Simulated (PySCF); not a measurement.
# CH⁺: the SCF solver's settings

Aim: find out which solver settings change the answer for CH⁺.

The runs use PySCF 2.14.0; method and basis as typed in the scripts.

4 further runs of the same task are left out: 4 that didn't finish.

**1. Where the work starts**

CH⁺: 2 atoms, charge 1, spin multiplicity 1.

Bond lengths: H1–C2 1.130 Å.

**2. The base run**

input.py reads:

```python
from pyscf import gto, dft

mol = gto.M(
    atom='H 0 0 0; C 0 0 1.13',
    basis='minao',
    charge=1,
    spin=0,
    verbose=3,
)
mf = dft.UKS(mol, xc='tpssh')
mf.kernel()
mf.dip_moment()
print('orbital energies (hartree):', [e[max(0, n-3):n+3].round(4) for e, n in zip(mf.mo_energy, mol.nelec)])
```

Run with:

```console
OMP_NUM_THREADS=1 python input.py
```

Its log is not repeated here.

It gives: E(SCF) = -37.974154 Eh.

The bond length is a typed value, not an optimised one. The dipole of an ion depends on the origin.

**3. Level shift 0.5 hartree**

Run 1 changes level shift: none → 0.5 hartree.

Changes to input.py since step 2:

```diff
@@ -10,2 +10,3 @@
 mf = dft.UKS(mol, xc='tpssh')
+mf.level_shift = 0.5
 mf.kernel()
```

Run with:

```console
OMP_NUM_THREADS=1 python input.py
```

Output:

```text
converged SCF energy = -37.9741535301671  <S^2> = 8.024692e-13  2S+1 = 1

WARN: System has nonzero charge 1; the dipole moment is origin-dependent.
Location of origin: [0. 0. 0.]

Dipole moment(X, Y, Z, Debye):  0.00000,  0.00000,  2.95111
orbital energies (hartree): [array([-10.9442,  -1.1196,  -0.7581,  -0.634 ,  -0.634 ,  -0.221 ]), array([-10.9442,  -1.1196,  -0.7581,  -0.634 ,  -0.634 ,  -0.221 ])]
```

It took 1.4 s on 1 thread of Arm Neoverse V1, shared host.

Outcome: E(SCF) = -37.974154 Eh (no change).

**4. Level shift 0.3 hartree**

Run 2 changes level shift: none → 0.3 hartree.

Changes to input.py since step 2:

```diff
@@ -10,2 +10,3 @@
 mf = dft.UKS(mol, xc='tpssh')
+mf.level_shift = 0.3
 mf.kernel()
```

Run with:

```console
OMP_NUM_THREADS=1 python input.py
```

Output:

```text
converged SCF energy = -37.9741535302025  <S^2> = 9.6189723e-13  2S+1 = 1

WARN: System has nonzero charge 1; the dipole moment is origin-dependent.
Location of origin: [0. 0. 0.]

Dipole moment(X, Y, Z, Debye): -0.00000, -0.00000,  2.95117
orbital energies (hartree): [array([-10.9442,  -1.1196,  -0.7581,  -0.634 ,  -0.634 ,  -0.221 ]), array([-10.9442,  -1.1196,  -0.7581,  -0.634 ,  -0.634 ,  -0.221 ])]
```

Run time: 1.3 s. Hardware: 1 thread of Arm Neoverse V1, shared host.

This run: E(SCF) = -37.974154 Eh (no change).

**5. Second-order solver on**

Run 3 changes second-order solver: off → on.

Changes to input.py since step 2:

```diff
@@ -10,2 +10,3 @@
 mf = dft.UKS(mol, xc='tpssh')
+mf = mf.newton()
 mf.kernel()
```

Run with:

```console
OMP_NUM_THREADS=1 python input.py
```

Output:

```text
converged SCF energy = -37.9741535301605  <S^2> = 1.5198598e-10  2S+1 = 1

WARN: System has nonzero charge 1; the dipole moment is origin-dependent.
Location of origin: [0. 0. 0.]

Dipole moment(X, Y, Z, Debye): -0.00000, -0.00000,  2.95120
orbital energies (hartree): [array([-10.9442,  -1.1196,  -0.7581,  -0.634 ,  -0.634 ,  -0.221 ]), array([-10.9442,  -1.1196,  -0.7581,  -0.634 ,  -0.634 ,  -0.221 ])]
```

Wall time 1.6 s (1 thread of Arm Neoverse V1, shared host); peak memory 0.17 GiB.

Outcome: E(SCF) = -37.974154 Eh (no change).

**6. Point-group symmetry on**

Run 4 changes point-group symmetry: off → on.

Changes to input.py since step 2:

```diff
@@ -7,2 +7,3 @@
     spin=0,
+    symmetry=True,
     verbose=3,
```

Run with:

```console
OMP_NUM_THREADS=1 python input.py
```

Output:

```text
converged SCF energy = -37.9741535302028  <S^2> = 3.9968029e-14  2S+1 = 1

WARN: System has nonzero charge 1; the dipole moment is origin-dependent.
Location of origin: [0. 0. 0.]

Dipole moment(X, Y, Z, Debye):  0.00000,  0.00000,  2.95117
orbital energies (hartree): [array([-10.9442,  -1.1196,  -0.7581,  -0.634 ,  -0.634 ,  -0.221 ]), array([-10.9442,  -1.1196,  -0.7581,  -0.634 ,  -0.634 ,  -0.221 ])]
```

It took 1.2 s on 1 thread of Arm Neoverse V1, shared host.

Outcome: E(SCF) = -37.974154 Eh (no change).

**7. Comparison**

```csv
run,E(SCF) (hartree),from base (eV),gap (eV)
base,-37.974154,0,3.38
level shift 0.5 hartree,-37.974154,0.0000,3.38
level shift 0.3 hartree,-37.974154,0.0000,3.38
second-order solver on,-37.974154,0.0000,3.38
point-group symmetry on,-37.974154,0.0000,3.38
```

Wall time on 1 thread of Arm Neoverse V1, shared host, start-up included: base 1.2 s; level shift 0.5 hartree 1.4 s; level shift 0.3 hartree 1.3 s; second-order solver on 1.6 s; point-group symmetry on 1.2 s.

No change of the SCF energy comes from level shift 0.5 hartree or level shift 0.3 hartree or second-order solver on or point-group symmetry on.
